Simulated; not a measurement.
The gradient vanishes at this geometry of [CH3]+ (point group D3h).

```xyz
4

C      0.0000     0.0000     0.0000
H      1.0711    -0.2031     0.0183
H     -0.7119    -0.8257     0.0156
H     -0.3593     1.0289    -0.0339
```
Charge +1, spin multiplicity 1.

Question: Minimum or saddle, according to r2SCANh/def2-TZVP, unrestricted?

Answer: Minimum. Vibrational wavenumbers (cm⁻¹): 1414, 1414, 1433, 3047, 3246, 3247. No other multiplicity that converged ends lower. At this point <S²> = 0.00.
